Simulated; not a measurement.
Coupled-cluster diagnostics for Na2O (the lowest singlet isomer of a short search).

Geometry of the singlet (PBE-D4/def2-TZVP):

Cartesian coordinates in Å:
```
Na 1.840 0.630 -0.070
Na -1.891 -0.423 -0.176
O 0.052 -0.207 0.246
```

Correlated methods freeze 3 core orbitals; core or outer-core shells of Na are correlated, in sets that lack core-valence functions. In the quintet geometry the species has come apart into loosely held pieces. The structure comes from a short search, and lower isomers may exist.

Geometry of the charge 0 triplet (PBE-D4/def2-TZVP):

```xyz
3

Na   -0.7310   -1.6444    1.1083
Na    0.5522    1.8179   -0.9257
O     0.1788   -0.1735   -0.1826
```

Geometry of the charge 0 quintet (PBE-D4/def2-TZVP):

```xyz
3

Na   -2.923   -0.261    1.160
Na    2.916    0.260   -1.177
O     0.007    0.001    0.018
```

**Question.** Estimate the CCSD(T) correlation energy, the shares of MP2 and (T), T1 and the reference's ⟨S²⟩ for: charge 0, singlet, own geometry in def2-TZVPP; charge 0, singlet, own geometry in def2-TZVPD; charge 0, triplet, own geometry in def2-TZVPP; charge 0, quintet, own geometry in def2-TZVPP; charge 1, doublet, vertical in def2-TZVPP; charge -1, doublet, vertical in def2-TZVPD; and the rough time on 4 threads of Arm Neoverse V2 on a shared host.

**Answer.** 
```json
{"state": "charge 0, singlet, own geometry", "basis": "def2-TZVPP", "correlation (eV)": "-17.494", "MP2 share (%)": "97.9", "(T) share (%)": "3.3", "T1": "0.031", "⟨S²⟩ (pure)": "0.00 (0.00)", "wall time": "1.8 s", "remarks": "large T1"}
{"state": "charge 0, singlet, own geometry", "basis": "def2-TZVPD", "correlation (eV)": "-17.704", "MP2 share (%)": "97.9", "(T) share (%)": "3.5", "T1": "0.029", "⟨S²⟩ (pure)": "0.00 (0.00)", "wall time": "3 s", "remarks": "large T1"}
{"state": "charge 0, triplet, own geometry", "basis": "def2-TZVPP", "correlation (eV)": "-15.339", "MP2 share (%)": "94.3", "(T) share (%)": "2.0", "T1": "0.014", "⟨S²⟩ (pure)": "2.01 (2.00)", "wall time": "8 s", "remarks": "flagged by the program"}
{"state": "charge 0, quintet, own geometry", "basis": "def2-TZVPP", "correlation (eV)": "-13.788", "MP2 share (%)": "93.1", "(T) share (%)": "1.5", "T1": "0.009", "⟨S²⟩ (pure)": "6.01 (6.00)", "wall time": "4.6 s", "remarks": "–"}
{"state": "charge 1, doublet, vertical", "basis": "def2-TZVPP", "correlation (eV)": "-15.122", "MP2 share (%)": "94.5", "(T) share (%)": "1.8", "T1": "0.009", "⟨S²⟩ (pure)": "0.76 (0.75)", "wall time": "4.3 s", "remarks": "–"}
{"state": "charge -1, doublet, vertical", "basis": "def2-TZVPD", "correlation (eV)": "-15.470", "MP2 share (%)": "94.1", "(T) share (%)": "2.0", "T1": "0.014", "⟨S²⟩ (pure)": "1.76 (0.75)", "wall time": "12 s", "remarks": "spin-contaminated"}
```
Customary marks for T1 are 0.02 (closed shells), 0.045 (open shells) and about 0.05 (3d metals). T1 exceeds 0.02 in 2 of 6 rows and 0.045 in 0; the higher it lies, the less the single-reference result can be trusted.
